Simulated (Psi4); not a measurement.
# BNH2O (SMILES BN=O): MP2/cc-pVTZ (density fitting, density fitting for correlation, sweep point 9), part 2 of 2

Psi4 1.11. Earlier steps stand in the parts before.

### 3 The doublet cation, same level

Input file run.py:

```python
import psi4

psi4.set_memory(1600000000)
psi4.set_num_threads(1)
psi4.core.set_output_file('bh2no.out', False)

molecule = psi4.geometry("""
1 2
B     -0.303260     0.384710    -0.206480
N      0.435210    -0.552070     0.296940
O      1.113730    -1.415380     0.760240
H     -1.158940     0.091910    -0.941520
H     -0.086740     1.490830     0.090820
symmetry c1
""")

psi4.set_options({
    'basis': 'cc-pVTZ',
    'reference': 'uhf',
    'puream': True,
    'scf_type': 'df',
    'num_frozen_docc': 3,
    'maxiter': 150,
})

result = psi4.energy('mp2', molecule=molecule)
print(f'mp2 energy: {result:.10f} Eh')
```

Run with:

```sh
python run.py
```

bh2no.out:

```text
=> Loading Basis Set <=

    Name: CC-PVTZ
    Role: ORBITAL
    Keyword: BASIS

         ---------------------------------------------------------
                                   SCF
                              UHF Reference
                        1 Threads,   1525 MiB Core
         ---------------------------------------------------------

  ==> Geometry <==

    Molecular point group: c1
    Full point group: C1

    Geometry (in Angstrom), charge = 1, multiplicity = 2:

       Center              X                  Y                   Z               Mass
    ------------   -----------------  -----------------  -----------------  -----------------
         B           -0.752187545389     0.955081112578    -0.513002225554    11.009305360000
         N           -0.013717545389     0.018301112578    -0.009582225554    14.003074004430
         O            0.664802454611    -0.845008887422     0.453717774446    15.994914619570
         H           -1.607867545389     0.662281112578    -1.248042225554     1.007825032230
         H           -0.535667545389     2.061201112578    -0.215702225554     1.007825032230

  Running in c1 symmetry.

  Rotational constants: A =      8.01794  B =      0.35052  C =      0.33584 [cm^-1]
  Rotational constants: A = 240371.76831  B =  10508.39335  C =  10068.23847 [MHz]
  Nuclear repulsion =   58.612788367927152

  Charge       = 1
  Multiplicity = 2
  Electrons    = 21
  Nalpha       = 11
  Nbeta        = 10

  ==> Algorithm <==

  SCF Algorithm Type is DF.
  DIIS enabled.
  MOM disabled.
  Fractional occupation disabled.
  Guess Type is SAD.
  Energy threshold   = 1.00e-08
  Density threshold  = 1.00e-08
  Integral threshold = 1.00e-12

  ==> Primary Basis <==

  Basis Set: CC-PVTZ
    Blend: CC-PVTZ
    Number of shells: 42
    Number of basis functions: 118
    Number of Cartesian functions: 135
    Spherical Harmonics?: true
    Max angular momentum: 3

   => Loading Basis Set <=

    Name: (CC-PVTZ AUX)
    Role: JKFIT
    Keyword: DF_BASIS_SCF

  ==> Integral Setup <==

  DFHelper Memory: AOs need 0.034 GiB; user supplied 1.118 GiB.
  SCF_SUBTYPE=INCORE selected. In-core MEM_DF algorithm will be used.
  Using in-core AOs.

  ==> MemDFJK: Density-Fitted J/K Matrices <==

    J tasked:                   Yes
    K tasked:                   Yes
    wK tasked:                   No
    Memory [MiB]:              1144
    Algorithm:                 Core
    Schwarz Cutoff:           1E-12
    Mask sparsity (%):       0.4453
    Fitting Condition:        1E-10

   => Auxiliary Basis Set <=

  Basis Set: (CC-PVTZ AUX)
    Blend: CC-PVTZ-JKFIT
    Number of shells: 95
    Number of basis functions: 297
    Number of Cartesian functions: 358
    Spherical Harmonics?: true
    Max angular momentum: 4

  Minimum eigenvalue in the overlap matrix is 1.4812794505E-03.
  Reciprocal condition number of the overlap matrix is 2.6216473453E-04.
    Using symmetric orthogonalization.

  ==> Pre-Iterations <==

  SCF Guess: Superposition of Atomic Densities via on-the-fly atomic UHF (no occupation information).

   -------------------------
    Irrep   Nso     Nmo
   -------------------------
     A        118     118
   -------------------------
    Total     118     118
   -------------------------

  ==> Iterations <==

                           Total Energy        Delta E     RMS |[F,P]|

   @DF-UHF iter SAD:  -154.28785914232768   -1.54288e+02   0.00000e+00
   @DF-UHF iter   1:  -154.66710124907155   -3.79242e-01   3.40902e-03 ADIIS/DIIS
   @DF-UHF iter   2:  -154.74490245698249   -7.78012e-02   1.80320e-03 ADIIS/DIIS
   @DF-UHF iter   3:  -154.76829446091250   -2.33920e-02   5.31063e-04 ADIIS/DIIS
   @DF-UHF iter   4:  -154.77377800684275   -5.48355e-03   3.08109e-04 ADIIS/DIIS
   @DF-UHF iter   5:  -154.77552039742429   -1.74239e-03   2.14873e-04 ADIIS/DIIS
   @DF-UHF iter   6:  -154.77665826617633   -1.13787e-03   1.17775e-04 ADIIS/DIIS
   @DF-UHF iter   7:  -154.77740129748832   -7.43031e-04   9.89978e-05 DIIS
   @DF-UHF iter   8:  -154.77816913926532   -7.67842e-04   8.22509e-05 DIIS
   @DF-UHF iter   9:  -154.77906414770507   -8.95008e-04   4.84333e-05 DIIS
   @DF-UHF iter  10:  -154.77918319241721   -1.19045e-04   4.00907e-05 DIIS
   @DF-UHF iter  11:  -154.77932825679437   -1.45064e-04   3.32679e-05 DIIS
   @DF-UHF iter  12:  -154.77948485028224   -1.56593e-04   2.55265e-05 DIIS
   @DF-UHF iter  13:  -154.77960866735637   -1.23817e-04   8.43783e-06 DIIS
   @DF-UHF iter  14:  -154.77961803421698   -9.36686e-06   3.17339e-06 DIIS
   @DF-UHF iter  15:  -154.77961810604887   -7.18319e-08   2.18748e-06 DIIS
   @DF-UHF iter  16:  -154.77961839189015   -2.85841e-07   6.45102e-07 DIIS
   @DF-UHF iter  17:  -154.77961838453726    7.35290e-09   6.53478e-07 DIIS
   @DF-UHF iter  18:  -154.77961840936220   -2.48249e-08   2.37827e-07 DIIS
   @DF-UHF iter  19:  -154.77961841089802   -1.53582e-09   1.62019e-07 DIIS
   @DF-UHF iter  20:  -154.77961841242646   -1.52843e-09   3.33379e-08 DIIS
   @DF-UHF iter  21:  -154.77961841245531   -2.88480e-11   1.13374e-08 DIIS
   @DF-UHF iter  22:  -154.77961841245622   -9.09495e-13   3.96894e-09 DIIS
  Energy and wave function converged.

  ==> Post-Iterations <==

   @Spin Contamination Metric:   1.405788567E-01
   @S^2 Expected:                7.500000000E-01
   @S^2 Observed:                8.905788567E-01
   @S   Expected:                5.000000000E-01
   @S   Observed:                5.000000000E-01

    Orbital Energies [Eh]
    ---------------------

    Alpha Occupied:

       1A    -21.112750     2A    -16.074950     3A     -7.912838
       4A     -1.954843     5A     -1.442685     6A     -1.158910
       7A     -1.139111     8A     -1.050417     9A     -0.874123
      10A     -0.809264    11A     -0.795272

    Alpha Virtual:

      12A     -0.263643    13A     -0.124147    14A     -0.048110
      15A      0.021193    16A      0.033363    17A      0.044321
      18A      0.104516    19A      0.115599    20A      0.117099
      21A      0.250171    22A      0.305809    23A      0.349140
      24A      0.353091    25A      0.378248    26A      0.379520
      27A      0.462956    28A      0.491727    29A      0.507452
      30A      0.550879    31A      0.585183    32A      0.592612
      33A      0.667451    34A      0.772184    35A      0.781362
      36A      0.862841    37A      0.886795    38A      0.937642
      39A      0.976860    40A      1.040674    41A      1.083898
      42A      1.211033    43A      1.234935    44A      1.289447
      45A      1.292328    46A      1.335604    47A      1.396218
      48A      1.448363    49A      1.459280    50A      1.536542
      51A      1.568356    52A      1.737031    53A      1.758288
      54A      1.860374    55A      1.867570    56A      1.924985
      57A      1.964134    58A      2.075022    59A      2.127048
      60A      2.160182    61A      2.184296    62A      2.202727
      63A      2.346331    64A      2.550149    65A      2.582748
      66A      2.635436    67A      2.847777    68A      2.876460
      69A      3.169726    70A      3.195314    71A      3.321221
      72A      3.343461    73A      3.345789    74A      3.580187
      75A      3.660799    76A      3.755459    77A      3.773984
      78A      3.847733    79A      3.904887    80A      3.930074
      81A      3.944154    82A      3.959919    83A      4.001683
      84A      4.124098    85A      4.153981    86A      4.189428
      87A      4.355372    88A      4.419158    89A      4.427715
      90A      4.466151    91A      4.568615    92A      4.601213
      93A      4.614342    94A      4.630700    95A      4.707286
      96A      4.788541    97A      4.835795    98A      4.864957
      99A      4.976320   100A      5.132805   101A      5.136987
     102A      5.138615   103A      5.177311   104A      5.488229
     105A      5.637522   106A      5.696350   107A      5.715976
     108A      6.288617   109A      6.290765   110A      6.637983
     111A      6.760324   112A      6.846463   113A      7.014374
     114A      7.103117   115A      7.218162   116A      9.175242
     117A     11.117049   118A     13.883330

    Beta Occupied:

       1A    -21.062109     2A    -16.073944     3A     -7.910662
       4A     -1.868041     5A     -1.375991     6A     -1.103606
       7A     -0.978230     8A     -0.914429     9A     -0.890272
      10A     -0.779074

    Beta Virtual:

      11A     -0.262127    12A     -0.248606    13A     -0.075977
      14A     -0.046144    15A      0.020438    16A      0.035039
      17A      0.046467    18A      0.107397    19A      0.129689
      20A      0.135592    21A      0.257486    22A      0.311468
      23A      0.357755    24A      0.367296    25A      0.386793
      26A      0.401719    27A      0.487366    28A      0.505440
      29A      0.515277    30A      0.548758    31A      0.594164
      32A      0.631592    33A      0.666096    34A      0.778522
      35A      0.782224    36A      0.867264    37A      0.884027
      38A      0.935006    39A      0.986129    40A      1.040599
      41A      1.089050    42A      1.212340    43A      1.273417
      44A      1.300443    45A      1.310507    46A      1.356006
      47A      1.397902    48A      1.470896    49A      1.516054
      50A      1.563113    51A      1.571525    52A      1.761973
      53A      1.771370    54A      1.867223    55A      1.875492
      56A      1.933948    57A      1.969840    58A      2.079403
      59A      2.150691    60A      2.171628    61A      2.190372
      62A      2.215859    63A      2.345368    64A      2.585981
      65A      2.588258    66A      2.639910    67A      2.836020
      68A      2.890411    69A      3.195001    70A      3.197483
      71A      3.309388    72A      3.343404    73A      3.343416
      74A      3.580529    75A      3.657763    76A      3.756964
      77A      3.776972    78A      3.856620    79A      3.924268
      80A      3.956055    81A      3.968280    82A      3.979696
      83A      4.035983    84A      4.121154    85A      4.154762
      86A      4.196523    87A      4.359667    88A      4.417696
      89A      4.431351    90A      4.485488    91A      4.571487
      92A      4.599617    93A      4.608068    94A      4.642505
      95A      4.706015    96A      4.786774    97A      4.848313
      98A      4.870966    99A      4.999948   100A      5.137573
     101A      5.182510   102A      5.192803   103A      5.195858
     104A      5.512161   105A      5.672243   106A      5.692425
     107A      5.742311   108A      6.397345   109A      6.399851
     110A      6.710201   111A      6.799285   112A      6.857811
     113A      7.043055   114A      7.111324   115A      7.242553
     116A      9.186533   117A     11.124361   118A     13.911960

    Final Occupation by Irrep:
              A
    DOCC [    10 ]
    SOCC [     1 ]
    NA   [    11 ]
    NB   [    10 ]

  @DF-UHF Final Energy:  -154.77961841245622

   => Energetics <=

    Nuclear Repulsion Energy =             58.6127883679271520
    One-Electron Energy =                -319.5032951655912825
    Two-Electron Energy =                 106.1108883852078861
    Total Energy =                       -154.7796184124562160

  UHF NO Occupations:
  HONO-2 :    9  A 1.9941060
  HONO-1 :   10  A 1.9374691
  HONO-0 :   11  A 1.0000000
  LUNO+0 :   12  A 0.0625309
  LUNO+1 :   13  A 0.0058940
  LUNO+2 :   14  A 0.0018040
  LUNO+3 :   15  A 0.0009717

Computation Completed

Properties will be evaluated at   0.000000,   0.000000,   0.000000 [a0]

Properties computed using the SCF density matrix

 Multipole Moments:

 ------------------------------------------------------------------------------------
     Multipole            Electronic (a.u.)      Nuclear  (a.u.)        Total (a.u.)
 ------------------------------------------------------------------------------------

 L = 1.  Multiply by 2.5417464519 to convert [e a0] to [Debye]
 Dipole X            :          0.8649393           -1.2889368           -0.4239975
 Dipole Y            :         -1.0999455            1.6382498            0.5383043
 Dipole Z            :          0.5919993           -0.8807805           -0.2887812
 Magnitude           :                                                    0.7435994

 ------------------------------------------------------------------------------------

	total time  =          1 seconds =       0.02 minutes

  //>>>>>>>>>>>>>>>>>>>>>>>>>>>>>>>>>>>//
  //               DFMP2               //
  //<<<<<<<<<<<<<<<<<<<<<<<<<<<<<<<<<<<//

   => Loading Basis Set <=

    Name: (CC-PVTZ AUX)
    Role: RIFIT
    Keyword: DF_BASIS_MP2

	 --------------------------------------------------------
	                          DF-MP2
	      2nd-Order Density-Fitted Moller-Plesset Theory
	              UMP2 Wavefunction,   1 Threads

	 --------------------------------------------------------

	 --------------------------------------------------------
	                 NBF =   118, NAUX =   303
	 --------------------------------------------------------
	   CLASS    FOCC     OCC    AOCC    AVIR     VIR    FVIR
	   ALPHA       3      11       8     107     107       0
	    BETA       3      10       7     108     108       0
	 --------------------------------------------------------

	-----------------------------------------------------------
	 ==================> DF-MP2 Energies <====================
	-----------------------------------------------------------
	 Reference Energy          =    -154.7796184124562160 [Eh]
	 Singles Energy            =      -0.0000000000000000 [Eh]
	 Same-Spin Energy          =      -0.1254942217770957 [Eh]
	 Opposite-Spin Energy      =      -0.3682708903495155 [Eh]
	 Correlation Energy        =      -0.4937651121266112 [Eh]
	 Total Energy              =    -155.2733835245828402 [Eh]
	-----------------------------------------------------------
	 ================> DF-SCS-MP2 Energies <==================
	-----------------------------------------------------------
	 SCS Same-Spin Scale       =       0.3333333333333333 [-]
	 SCS Opposite-Spin Scale   =       1.2000000000000000 [-]
	 SCS Same-Spin Energy      =      -0.0418314072590319 [Eh]
	 SCS Opposite-Spin Energy  =      -0.4419250684194186 [Eh]
	 SCS Correlation Energy    =      -0.4837564756784505 [Eh]
	 SCS Total Energy          =    -155.2633748881346776 [Eh]
	-----------------------------------------------------------

	total time  =          1 seconds =       0.02 minutes
```

Standard output:

```text
mp2 energy: -155.2733835246 Eh
```

It took 3.6 s on 1 thread of Intel Xeon Platinum 8259CL at 2.50GHz (Skylake/Cascade Lake), shared host; peak memory 0.24 GiB.

### 4 Outcome

The summary covers parts 1 to 2.

Level: MP2/cc-pVTZ (density fitting, density fitting for correlation, sweep point 9), 3 core orbitals frozen.

```
                                                                  quantity          value
                                               singlet BNH2O: total energy  -155.64889 Eh
                        singlet BNH2O: HOMO energy (Hartree–Fock orbitals)      -10.99 eV
                        singlet BNH2O: LUMO energy (Hartree–Fock orbitals)        1.59 eV
                      singlet BNH2O: HOMO–LUMO gap (Hartree–Fock orbitals)       12.58 eV
                singlet BNH2O: correlation energy (3 core orbitals frozen)     -541.3 mEh
                                              doublet cation: total energy  -155.27338 Eh
doublet cation: HOMO energy (Hartree–Fock orbitals) (highest over α and β)      -21.20 eV
 doublet cation: LUMO energy (Hartree–Fock orbitals) (lowest over α and β)       -7.17 eV
               doublet cation: correlation energy (3 core orbitals frozen)     -493.8 mEh
                         doublet cation: ⟨S²⟩ of the reference determinant          0.891
                        vertical ionisation energy (to the doublet cation)      10.218 eV
```

What this shows: Removing an electron at fixed nuclei costs 10.22 eV (236 kcal/mol). ⟨S²⟩ (doublet cation) is 0.89 where a pure doublet has 0.75: the reference is spin-contaminated.
